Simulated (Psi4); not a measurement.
**SiNH4O (SMILES N[SiH]O) at UB2PLYP/6-311+G(d,p) (density fitting, density fitting for correlation, sweep point 6)**

What is the vertical ionisation energy of SiNH4O at UB2PLYP/6-311+G** (density fitting, density fitting for correlation, sweep point 6)? Input form: a Python script.

The calculation is run with Psi4 1.11.

4 further runs of the same task are left out: 4 set aside as unsound or not needed.

### Step 1. The system as given

The species is SiNH4O (7 atoms), meant as a doublet with charge 0. SMILES: `N[SiH]O`. The shape is that of a PBE0-D4/def2-TZVP optimisation. This is one conformer, not always the lowest.

Bond lengths: N1–Si2 1.723 Å, Si2–O3 1.649 Å, N1–H4 1.008 Å, N1–H5 1.009 Å, Si2–H6 1.500 Å, O3–H7 0.961 Å. Angles: N1–Si2–O3 109.4°, N1–Si2–H6 104.3°, O3–Si2–H6 112.7°, Si2–N1–H4 120.5°, Si2–N1–H5 118.7°, Si2–O3–H7 115.8°, H4–N1–H5 110.8°.

### Step 2. A single-point energy at UB2PLYP/6-311+G(d,p) (density fitting, density fitting for correlation, sweep point 6)

run.py reads:

```python
import psi4

psi4.set_memory('1600 MB')
psi4.set_num_threads(1)
psi4.set_output_file('output.dat', False)

molecule = psi4.geometry("""
0 2
N     -1.31317068     1.03613683    -1.08697047
Si     0.55387873     0.30046645     1.47644302
O      3.06683653    -1.27065185     0.51079297
H     -0.67255353     2.20738909    -2.44681739
H     -3.18570030     1.27216363    -0.81806244
H     -1.13213492    -1.25080972     3.14582708
H      2.79849542    -2.42338478    -0.86738429
units au
symmetry c1
""")

psi4.set_options({
    'reference': 'uks',
    'puream': True,
    'scf_type': 'df',
    'num_frozen_docc': 7,
    'dft_radial_points': 99,
    'dft_spherical_points': 590,
    'maxiter': 150,
})

E = psi4.energy('b2plyp/6-311+G**', molecule=molecule)
print(f'total energy {E:.8f} hartree = {E * 27.211386:.5f} eV')
```

Launch:

```
python run.py
```

output.dat:

```text
Psi4 1.11 release

   => Loading Basis Set <=

    Name: 6-311+G**
    Role: ORBITAL
    Keyword: BASIS

         ---------------------------------------------------------
                                   SCF
                              UKS Reference
                        1 Threads,   1525 MiB Core
         ---------------------------------------------------------

  ==> Geometry <==

    Molecular point group: c1
    Full point group: C1

    Geometry (in Bohr), charge = 0, multiplicity = 2:

       Center              X                  Y                   Z               Mass
    ------------   -----------------  -----------------  -----------------  -----------------
         N           -2.022005134829     0.997510124827    -1.623389985667    14.003074004430
         SI          -0.154955724829     0.261839744827     0.940023504333    27.976926534650
         O            2.358002075171    -1.309278555173    -0.025626545667    15.994914619570
         H           -1.381387984829     2.168762384827    -2.983236905667     1.007825032230
         H           -3.894534754829     1.233536924827    -1.354481955667     1.007825032230
         H           -1.840969374829    -1.289436425173     2.609407564333     1.007825032230
         H            2.089660965171    -2.462011485173    -1.403803805667     1.007825032230

  Running in c1 symmetry.

  Rotational constants: A =      0.80838  B =      0.24625  C =      0.19927 [cm^-1]
  Rotational constants: A =  24234.56987  B =   7382.40499  C =   5974.09148 [MHz]
  Nuclear repulsion =  111.033668838006434

  Charge       = 0
  Multiplicity = 2
  Electrons    = 33
  Nalpha       = 17
  Nbeta        = 16

  ==> Algorithm <==

  SCF Algorithm Type is DF.
  DIIS enabled.
  MOM disabled.
  Fractional occupation disabled.
  Guess Type is SAD.
  Energy threshold   = 1.00e-06
  Density threshold  = 1.00e-06
  Integral threshold = 1.00e-12

  ==> Primary Basis <==

  Basis Set: 6-311+G**
    Blend: 6-311+G**
    Number of shells: 50
    Number of basis functions: 98
    Number of Cartesian functions: 101
    Spherical Harmonics?: true
    Max angular momentum: 2

  ==> DFT Potential <==

   => LibXC <=

    Version 7.1.2

   => Composite Functional: B2PLYP <=

    B2PLYP Double Hybrid Exchange-Correlation Functional

    Deriv               =              1
    GGA                 =           TRUE
    Meta                =          FALSE

    Exchange Hybrid     =           TRUE
    MP2 Hybrid          =           TRUE

   => Exchange Functionals <=

    0.4700     XC_GGA_X_B88

   => Exact (HF) Exchange <=

    0.5300               HF

   => Correlation Functionals <=

    0.7300     XC_GGA_C_LYP

   => MP2 Correlation <=

    0.2700       MP2

   => LibXC Density Thresholds  <==

    XC_GGA_C_LYP:  1.00E-14
    XC_GGA_X_B88:  1.00E-15

   => Molecular Quadrature <=

    Radial Scheme          =       TREUTLER
    Pruning Scheme         =           NONE
    Nuclear Scheme         =       TREUTLER

    Blocking Scheme        =         OCTREE
    BS radius alpha        =              1
    Pruning alpha          =              1
    Radial Points          =             99
    Spherical Points       =            590
    Total Points           =         393764
    Total Blocks           =           2844
    Max Points             =            256
    Max Functions          =             98
    Weights Tolerance      =       1.00E-15

   => Loading Basis Set <=

    Name: (6-311+G** AUX)
    Role: JKFIT
    Keyword: DF_BASIS_SCF

  ==> Integral Setup <==

  DFHelper Memory: AOs need 0.037 GiB; user supplied 0.254 GiB.
  SCF_SUBTYPE=INCORE selected. In-core MEM_DF algorithm will be used.
  Using in-core AOs.

  ==> MemDFJK: Density-Fitted J/K Matrices <==

    J tasked:                   Yes
    K tasked:                   Yes
    wK tasked:                   No
    Memory [MiB]:               259
    Algorithm:                 Core
    Schwarz Cutoff:           1E-12
    Mask sparsity (%):       0.8746
    Fitting Condition:        1E-10

   => Auxiliary Basis Set <=

  Basis Set: (6-311+G** AUX)
    Blend: HEAVY-AUG-CC-PVTZ-JKFIT
    Number of shells: 142
    Number of basis functions: 474
    Number of Cartesian functions: 582
    Spherical Harmonics?: true
    Max angular momentum: 4

  Cached 100.0% of DFT collocation blocks in 0.864 [GiB].

  Minimum eigenvalue in the overlap matrix is 1.7258311300E-03.
  Reciprocal condition number of the overlap matrix is 2.3361925807E-04.
    Using symmetric orthogonalization.

  ==> Pre-Iterations <==

  SCF Guess: Superposition of Atomic Densities via on-the-fly atomic UHF (no occupation information).

   -------------------------
    Irrep   Nso     Nmo
   -------------------------
     A         98      98
   -------------------------
    Total      98      98
   -------------------------

  ==> Iterations <==

                           Total Energy        Delta E     RMS |[F,P]|

   @DF-UKS iter SAD:  -420.84550759596357   -4.20846e+02   0.00000e+00
   @DF-UKS iter   1:  -421.24550882710082   -4.00001e-01   9.10811e-03 ADIIS/DIIS
   @DF-UKS iter   2:  -421.15992805702820    8.55808e-02   9.93787e-03 ADIIS/DIIS
   @DF-UKS iter   3:  -421.54373198531857   -3.83804e-01   6.44280e-04 ADIIS/DIIS
   @DF-UKS iter   4:  -421.54510826475502   -1.37628e-03   1.94633e-04 ADIIS/DIIS
   @DF-UKS iter   5:  -421.54523627857378   -1.28014e-04   9.75395e-05 DIIS
   @DF-UKS iter   6:  -421.54527528146679   -3.90029e-05   2.02190e-05 DIIS
   @DF-UKS iter   7:  -421.54527901286576   -3.73140e-06   4.84503e-06 DIIS
   @DF-UKS iter   8:  -421.54527940484587   -3.91980e-07   1.81904e-06 DIIS
   @DF-UKS iter   9:  -421.54527946675296   -6.19071e-08   6.33976e-07 DIIS
  Energy and wave function converged.

  ==> Post-Iterations <==

   Electrons on quadrature grid:
      Nalpha   =   17.0000001442 ; deviation = 1.442e-07
      Nbeta    =   15.9999999242 ; deviation = -7.581e-08
      Ntotal   =   33.0000000684 ; deviation = 6.841e-08

   @Spin Contamination Metric:   2.837773281E-03
   @S^2 Expected:                7.500000000E-01
   @S^2 Observed:                7.528377733E-01
   @S   Expected:                5.000000000E-01
   @S   Observed:                5.000000000E-01

    Orbital Energies [Eh]
    ---------------------

    Alpha Occupied:

       1A    -67.248754     2A    -19.723150     3A    -14.828614
       4A     -5.650547     5A     -3.908632     6A     -3.904204
       7A     -3.902847     8A     -1.148764     9A     -0.986069
      10A     -0.643518    11A     -0.579810    12A     -0.560926
      13A     -0.462271    14A     -0.443590    15A     -0.401800
      16A     -0.368826    17A     -0.242323

    Alpha Virtual:

      18A      0.019438    19A      0.033152    20A      0.048756
      21A      0.058917    22A      0.106739    23A      0.111088
      24A      0.130420    25A      0.140360    26A      0.159571
      27A      0.182234    28A      0.185278    29A      0.193684
      30A      0.210653    31A      0.231049    32A      0.258198
      33A      0.266267    34A      0.289807    35A      0.314505
      36A      0.340513    37A      0.374928    38A      0.393455
      39A      0.454451    40A      0.531544    41A      0.582848
      42A      0.616218    43A      0.627483    44A      0.705591
      45A      0.771920    46A      0.784933    47A      0.817543
      48A      0.904526    49A      0.930829    50A      0.992175
      51A      1.030809    52A      1.144811    53A      1.160034
      54A      1.173527    55A      1.205295    56A      1.285096
      57A      1.288453    58A      1.362937    59A      1.366436
      60A      1.478879    61A      1.526753    62A      1.548837
      63A      1.617267    64A      1.668267    65A      1.727575
      66A      1.791214    67A      1.915414    68A      2.059303
      69A      2.102318    70A      2.120781    71A      2.172568
      72A      2.538079    73A      2.556836    74A      2.581945
      75A      2.630742    76A      2.727260    77A      2.756518
      78A      2.887125    79A      3.036569    80A      3.077047
      81A      3.163480    82A      3.254286    83A      3.270930
      84A      3.478480    85A      3.989009    86A      4.031461
      87A      4.440860    88A      4.907219    89A      5.204894
      90A      5.256449    91A      5.708238    92A      5.937991
      93A     11.681970    94A     11.792294    95A     11.834988
      96A     36.120961    97A     50.568134    98A    142.294987

    Beta Occupied:

       1A    -67.244281     2A    -19.721148     3A    -14.825262
       4A     -5.644708     5A     -3.901494     6A     -3.900290
       7A     -3.895217     8A     -1.143625     9A     -0.977022
      10A     -0.627209    11A     -0.576180    12A     -0.553668
      13A     -0.451771    14A     -0.435175    15A     -0.388683
      16A     -0.344238

    Beta Virtual:

      17A     -0.025703    18A      0.023700    19A      0.036053
      20A      0.049581    21A      0.068000    22A      0.113305
      23A      0.118904    24A      0.137402    25A      0.150495
      26A      0.165477    27A      0.185225    28A      0.191256
      29A      0.200025    30A      0.214089    31A      0.235318
      32A      0.258750    33A      0.269825    34A      0.292914
      35A      0.326350    36A      0.345716    37A      0.380020
      38A      0.405589    39A      0.461910    40A      0.546840
      41A      0.591851    42A      0.626373    43A      0.635285
      44A      0.722565    45A      0.778300    46A      0.793351
      47A      0.854145    48A      0.914002    49A      0.936758
      50A      1.003883    51A      1.036607    52A      1.147800
      53A      1.163625    54A      1.180171    55A      1.209323
      56A      1.292705    57A      1.308551    58A      1.373084
      59A      1.374989    60A      1.483908    61A      1.529708
      62A      1.556827    63A      1.628727    64A      1.676988
      65A      1.728042    66A      1.795507    67A      1.917368
      68A      2.060928    69A      2.110075    70A      2.133096
      71A      2.176529    72A      2.544181    73A      2.560168
      74A      2.588270    75A      2.634638    76A      2.732121
      77A      2.767561    78A      2.889883    79A      3.039602
      80A      3.080472    81A      3.165728    82A      3.256619
      83A      3.274120    84A      3.482000    85A      3.991579
      86A      4.042919    87A      4.443838    88A      4.909689
      89A      5.207023    90A      5.258404    91A      5.710938
      92A      5.946854    93A     11.694591    94A     11.795159
      95A     11.837452    96A     36.123586    97A     50.570008
      98A    142.299139

    Final Occupation by Irrep:
              A
    DOCC [    16 ]
    SOCC [     1 ]
    NA   [    17 ]
    NB   [    16 ]

  @DF-UKS Final Energy:  -421.54527946675296

   => Energetics <=

    Nuclear Repulsion Energy =            111.0336688380064345
    One-Electron Energy =                -802.5077571621729930
    Two-Electron Energy =                 288.0906719937806315
    DFT Exchange-Correlation Energy =     -18.1618631363669749
    Empirical Dispersion Energy =           0.0000000000000000
    VV10 Nonlocal Energy =                  0.0000000000000000
    Total Energy =                       -421.5452794667529588

  UHF NO Occupations:
  HONO-2 :   15  A 1.9996752
  HONO-1 :   16  A 1.9990525
  HONO-0 :   17  A 1.0000000
  LUNO+0 :   18  A 0.0009475
  LUNO+1 :   19  A 0.0003248
  LUNO+2 :   20  A 0.0000730
  LUNO+3 :   21  A 0.0000222

Computation Completed

Properties will be evaluated at   0.000000,   0.000000,   0.000000 [a0]

Properties computed using the SCF density matrix

 Multipole Moments:

 ------------------------------------------------------------------------------------
     Multipole            Electronic (a.u.)      Nuclear  (a.u.)        Total (a.u.)
 ------------------------------------------------------------------------------------

 L = 1.  Multiply by 2.5417464519 to convert [e a0] to [Debye]
 Dipole X            :          1.7961985           -2.4866306           -0.6904321
 Dipole Y            :          0.3851015           -0.1750497            0.2100517
 Dipole Z            :          0.9577310           -1.5405283           -0.5827973
 Magnitude           :                                                    0.9276157

 ------------------------------------------------------------------------------------

	total time  =         13 seconds =       0.22 minutes

   => Loading Basis Set <=

    Name: (6-311+G** AUX)
    Role: RIFIT
    Keyword: DF_BASIS_MP2

	 --------------------------------------------------------
	                          DF-MP2
	      2nd-Order Density-Fitted Moller-Plesset Theory
	              UMP2 Wavefunction,   1 Threads

	 --------------------------------------------------------

	 --------------------------------------------------------
	                 NBF =    98, NAUX =   479
	 --------------------------------------------------------
	   CLASS    FOCC     OCC    AOCC    AVIR     VIR    FVIR
	   ALPHA       7      17      10      81      81       0
	    BETA       7      16       9      82      82       0
	 --------------------------------------------------------

	-----------------------------------------------------------
	 ==================> DF-MP2 Energies <====================
	-----------------------------------------------------------
	 Reference Energy          =    -421.5452794667529588 [Eh]
	 Singles Energy            =      -0.0000000000000000 [Eh]
	 Same-Spin Energy          =      -0.1462818447397687 [Eh]
	 Opposite-Spin Energy      =      -0.4339599419687772 [Eh]
	 Correlation Energy        =      -0.5802417867085459 [Eh]
	 Total Energy              =    -422.1255212534614998 [Eh]
	-----------------------------------------------------------
	 ================> DF-SCS-MP2 Energies <==================
	-----------------------------------------------------------
	 SCS Same-Spin Scale       =       0.3333333333333333 [-]
	 SCS Opposite-Spin Scale   =       1.2000000000000000 [-]
	 SCS Same-Spin Energy      =      -0.0487606149132562 [Eh]
	 SCS Opposite-Spin Energy  =      -0.5207519303625326 [Eh]
	 SCS Correlation Energy    =      -0.5695125452757889 [Eh]
	 SCS Total Energy          =    -422.1147920120287722 [Eh]
	-----------------------------------------------------------

    B2PLYP Energy Summary
    ---------------------
    DFT Reference Energy                  =  -421.5452794667529588
    Scaled MP2 Correlation                =    -0.1566652824113074
    @Final double-hybrid DFT total energy =  -421.7019447491642836

	total time  =          0 seconds =       0.00 minutes
```

Standard output:

```text
total energy -421.70194475 hartree = -11475.09440 eV
```

It took 14 s on 1 thread of Intel Xeon Platinum 8488C (Sapphire Rapids), shared host; peak memory 1.1 GiB.

[end of part 1 of 2]
